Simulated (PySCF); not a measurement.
Isomers of C5H11N. Method: PySCF 2.14.0, PBE0-D3(BJ)/def2-SVP geometry optimisation, gas phase. One conformer each; no zero-point energy, no entropy. No frequencies were run at this level. Point groups hold within 0.08 Å.

Question: Rank from lowest to highest electronic energy at this level (kcal/mol).
A. `[CH3:1]/[CH:2]=[N:3]/[CH2:4][CH2:5][CH3:6]` with C2–N3–C4–C5 -122°, N3–C4–C5–C6 66°
B. `[NH2:1][CH:2]1[CH2:3][CH2:4][CH2:5][CH2:6]1` with H–N1–C2–C3 63° and 180°, N1–C2–C3–C4 -168°, C2–C3–C4–C5 25°, C3–C4–C5–C6 0°, C4–C5–C6–C2 -25°
C. tert-butylazomethine, `N(=C)C(C)(C)C`
D. 1,2,2-trimethylaziridine, `CC1(C)N(C)C1`
E. `[CH3:1][CH2:2]/[C:3]([CH3:4])=[N:5]\[CH3:6]` with C1–C2–C3–C4 -92°
F. `[CH3:1]/[CH:2]=[N:3]/[CH:4]([CH3:5])[CH3:6]` with C2–N3–C4–C5 119°
G. `[CH2:1]=[CH:2][N:3]([CH3:4])[CH2:5][CH3:6]` with C1–C2–N3–C4 -2°, C2–N3–C5–C6 84°
H. `[CH2:1]1[CH2:2][CH2:3][NH:4][CH2:5][CH2:6]1` with C6–C1–C2–C3 -53°, C1–C2–C3–N4 53°, C2–C3–N4–C5 -53°, C3–N4–C5–C6 53°

Answer: H (0.0), B (0.8), F (12.4), A (14.3), E (14.9), C (18.8), G (22.1), D (27.8).

As drawn, the lowest has an N–H bond, which the highest lacks; the highest has a three-membered ring, which the lowest lacks. Neighbours under 2.5 kcal/mol apart (C1CCNCC1 and NC1CCCC1; C/C=N/C(C)C and C/C=N/CCC; C/C=N/CCC and CC/C(C)=N\C) can change places with a better method, another conformer or zero-point energy.

| SMILES | E (Eh) | E rel (kcal/mol) | dipole (D) | point group | A, B, C (MHz) |
| --- | --- | --- | --- | --- | --- |
| C1CCNCC1 | -251.43585 | 0.0 | 1.05 | Cs | 4524, 4432, 2551 |
| NC1CCCC1 | -251.43457 | 0.8 | 1.21 | – | 6383, 2991, 2253 |
| C/C=N/C(C)C | -251.41608 | 12.4 | 1.32 | Cs | 7200, 1892, 1638 |
| C/C=N/CCC | -251.41310 | 14.3 | 1.27 | C1 | 7405, 1788, 1575 |
| CC/C(C)=N\C | -251.41210 | 14.9 | 1.81 | C1 | 3885, 3184, 1992 |
| C=NC(C)(C)C | -251.40587 | 18.8 | 1.38 | Cs | 4456, 2886, 2836 |
| C=CN(C)CC | -251.40065 | 22.1 | 1.74 | C1 | 5792, 2411, 2025 |
| CN1CC1(C)C | -251.39148 | 27.8 | 1.23 | C1 | 5080, 3063, 2621 |

Q: As an exercise, what shares would exp(−E/RT) give at 500 K from these electronic energies alone (no entropy, no degeneracies)?

A: RT = 0.994 kcal/mol: C1CCNCC1 69.1 %, NC1CCCC1 30.9 %, C/C=N/C(C)C under 0.1 %, C/C=N/CCC under 0.1 %, CC/C(C)=N\C under 0.1 %, C=NC(C)(C)C under 0.1 %, C=CN(C)CC under 0.1 %, CN1CC1(C)C under 0.1 %.

Timing: 8 timed runs behind this (PBE0-D3(BJ)/def2-SVP geometry optimisation; inputs of 17 atoms) took 35 to 78 s of wall time each (median 53 s), on one thread of various Arm Neoverse processors (where recorded). Some hosts were shared with other jobs, which can slow a run.
